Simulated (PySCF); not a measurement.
**CASSCF(3,3)/cc-pVTZ run of O2F (SMILES [O]OF)**

Aim: the vertical ionisation energy of O2F at CASSCF(3,3)/cc-pVTZ, from 2 runs. Input form: a Python script.

Program for the calculation: PySCF 2.14.0.

2 further runs of the same task are left out: 2 set aside as unsound or not needed.

## Step 1: The structure to begin with

O2F has 3 atoms, charge 0, and is taken as a doublet. As SMILES, `[O]OF`. The shape is that of a GFN2-xTB optimisation.

Bond lengths: O1–O2 1.194 Å. A long bond or contact: O2–F3 1.563 Å.

## Step 2: The energy at CASSCF(3,3)/cc-pVTZ

Contents of mol.xyz:

```xyz
3
FO2
O      0.949760    -0.292600     0.491570
O      0.124690     0.486900     0.122000
F     -1.074440    -0.194290    -0.613560
```

Contents of calc.py:

```python
import numpy
from pyscf import gto, scf, mp, mcscf

mol = gto.Mole()
mol.atom = 'mol.xyz'
mol.spin = 1
mol.verbose = 3
mol.basis = 'cc-pvtz'
mol.max_memory = 1860
mol.build()

mf = scf.ROHF(mol)
mf.conv_tol = 1e-10
mf.kernel()
if not mf.converged:
    mf = mf.newton().run(mf.mo_coeff, mf.mo_occ)

pt = mp.MP2(scf.addons.convert_to_uhf(mf)).run()
noons, natorbs = mcscf.addons.make_natural_orbitals(pt)
print('natural occupations', numpy.round(noons[:40], 4))
cas = mcscf.CASSCF(mf, 3, 3)
cas.fix_spin_(ss=0.75)
cas.natorb = True
cas.kernel(natorbs)
energy = cas.e_tot
print('E(%s) = %.9f' % ('CASSCF', energy))
```

Command:

```console
$ OMP_NUM_THREADS=1 python calc.py
```

What it wrote:

```text
converged SCF energy = -248.981756637417
E(UMP2) = -249.748967387193  E_corr = -0.767210749775755
E(SCS-UMP2) = -249.728765880933  E_corr = -0.747009243515663
natural occupations [1.9997e+00 1.9996e+00 1.9996e+00 1.9873e+00 1.9847e+00 1.9773e+00
 1.9721e+00 1.9704e+00 1.9573e+00 1.9535e+00 1.9490e+00 1.9062e+00
 1.0061e+00 1.0620e-01 4.1200e-02 2.0800e-02 2.0600e-02 1.2600e-02
 1.2300e-02 1.2000e-02 9.3000e-03 7.7000e-03 7.2000e-03 6.7000e-03
 6.4000e-03 6.0000e-03 5.9000e-03 5.5000e-03 5.4000e-03 4.4000e-03
 4.4000e-03 4.3000e-03 4.2000e-03 4.1000e-03 3.1000e-03 3.0000e-03
 2.2000e-03 2.2000e-03 1.8000e-03 1.7000e-03]
CASSCF energy = -249.053637184921
CASCI E = -249.053637184921  E(CI) = -3.23118726292219  S^2 = 0.7500000
E(CASSCF) = -249.053637185
```

Run time: 6.9 s. Hardware: 1 thread of Arm Neoverse V2, shared host; peak memory 0.26 GiB.

## Step 3: The singlet cation, same level

Contents of run.py:

```python
import numpy
from pyscf import gto, scf, mp, mcscf

mol = gto.M(
    atom='''
O    0.949760  -0.292600   0.491570
O    0.124690   0.486900   0.122000
F   -1.074440  -0.194290  -0.613560
''',
    basis='cc-pvtz',
    verbose=3,
    charge=1,
    spin=0,
    max_memory=1860,
)

mf = mol.RHF()
mf.conv_tol = 1e-10
mf.kernel()
if not mf.converged:
    mf = mf.newton().run(mf.mo_coeff, mf.mo_occ)

pt = mp.MP2(scf.addons.convert_to_uhf(mf)).run()
noons, natorbs = mcscf.addons.make_natural_orbitals(pt)
print('natural occupations', numpy.round(noons[:40], 4))
cas = mcscf.CASSCF(mf, 3, 2)
cas.fix_spin_(ss=0.0)
cas.natorb = True
cas.kernel(natorbs)
e_tot = cas.e_tot
print(f'total energy: {e_tot:.8f} hartree')
```

Command:

```console
$ OMP_NUM_THREADS=1 python run.py
```

What it wrote:

```text
converged SCF energy = -248.501574442295
E(UMP2) = -249.296902654165  E_corr = -0.795328211870117
E(SCS-UMP2) = -249.281560908374  E_corr = -0.779986466079287
natural occupations [1.9997e+00 1.9996e+00 1.9996e+00 1.9866e+00 1.9835e+00 1.9756e+00
 1.9717e+00 1.9713e+00 1.9586e+00 1.9400e+00 1.8982e+00 1.8928e+00
 1.1330e-01 9.7300e-02 5.1000e-02 1.8900e-02 1.7100e-02 1.2900e-02
 1.1100e-02 8.3000e-03 6.6000e-03 6.4000e-03 6.2000e-03 5.7000e-03
 5.3000e-03 5.2000e-03 5.1000e-03 4.9000e-03 4.2000e-03 4.0000e-03
 3.9000e-03 3.9000e-03 3.6000e-03 2.8000e-03 2.5000e-03 2.0000e-03
 1.9000e-03 1.8000e-03 1.8000e-03 9.0000e-04]
CASSCF energy = -248.586965905719
CASCI E = -248.586965905719  E(CI) = -2.71942442201961  S^2 = 0.0000000
total energy: -248.58696591 hartree
```

It took 9 s on 1 thread of Arm Neoverse V2, shared host; peak memory 0.26 GiB.

## Step 4: Outcome


| quantity | value |
| --- | --- |
| doublet O2F: total energy | -249.05364 Eh |
| doublet O2F: dipole moment (Hartree–Fock density) | 1.65 D |
| singlet cation: total energy | -248.58697 Eh |
| singlet cation: HOMO energy (Hartree–Fock orbitals) | -24.94 eV |
| singlet cation: LUMO energy (Hartree–Fock orbitals) | -10.48 eV |
| singlet cation: HOMO–LUMO gap (Hartree–Fock orbitals) | 14.47 eV |
| vertical ionisation energy (to the singlet cation), in doubt | 12.699 eV |

The vertical ionisation energy comes to 12.70 eV (1225 kJ/mol). Only the singlet of the ionised species was computed; a triplet could lie lower. Mulliken charges (singlet cation) of the mean-field density run from +0.15 on F3 to +0.44 on O1; they depend strongly on the basis.
